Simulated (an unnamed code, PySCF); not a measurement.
Species: CCl (charge 0, doublet). SMILES: [C]Cl
Geometry from a B3LYP-D3(BJ)/def2-TZVP (unnamed code) optimisation:
```
C
Cl 1 1.6564
```
Charge 0, spin multiplicity 2.


Property: enthalpy of formation at 298 K (from the atomisation energy, B3LYP-D3(BJ)/def2-TZVP harmonic zero-point and thermal terms from PySCF, and the atoms' enthalpies of formation in the G2/97 table; no spin-orbit terms, and no core term in the frozen-core levels), in kJ/mol. Valence correlation only, unless marked. UHF or UKS for open shells. No spin-orbit coupling. Non-relativistic unless marked X2C. The coupled-cluster limit lacks core correlation, which all-electron functionals hold. CBS marks a two-point X^-3 extrapolation of the correlation energy; Hartree-Fock from the larger set (for Q and 5 zeta extrapolated as (X+1)exp(-9√X)).

```
level                                                             program  enthalpy of formation at 298 K (kJ/mol)
---------------------------------------------------------  --------------  ---------------------------------------
HF/cc-pV(T+d)Z                                                    unnamed                                    620.0
HF/cc-pV(5+d)Z                                                    unnamed                                    617.7
HF/CBS(cc-pV(Q+d)Z,cc-pV(5+d)Z)                                   unnamed                                    617.6
PBE/def2-TZVPD                                                    unnamed                                    380.2
B3LYP/def2-TZVPD                                                  unnamed                                    432.2
CAM-B3LYP-D3(BJ)/def2-TZVPD                               unnamed + dftd3                                    437.1
wB97X/def2-TZVPD                                                  unnamed                                    431.3
MP2/CBS(cc-pV(T+d)Z,cc-pV(Q+d)Z)                                  unnamed                                    423.2
RI-MP2/CBS(cc-pV(T+d)Z,cc-pV(Q+d)Z)                               unnamed                                    423.4
SCS-MP2/STO-3G                                                    unnamed                                    578.4
SCS-MP2/def2-TZVPPD                                               unnamed                                    456.1
CCSD/def2-TZVPP                                                   unnamed                                    475.3
CCSD(T)/def2-SVPD                                                 unnamed                                    485.0
CCSD(T)/cc-pwCVTZ                                                 unnamed                                    454.2
CCSD(T)/def2-TZVPPD                                               unnamed                                    452.2
CCSD(T)/def2-QZVPPD                                               unnamed                                    441.5
X2C-CCSD(T)/cc-pVTZ-DK                                            unnamed                                    460.3
CCSD(T) with core electrons (1s frozen past Ne)/cc-pwCVTZ         unnamed                                    452.3
CCSDT(Q)/cc-pV(D+d)Z                                              unnamed                                    483.7
CCSD(T)/CBS(cc-pV(T+d)Z,cc-pV(Q+d)Z)                              unnamed                                    434.2
CCSD(T)/CBS(cc-pV(Q+d)Z,cc-pV(5+d)Z)                              unnamed                                    431.8
```
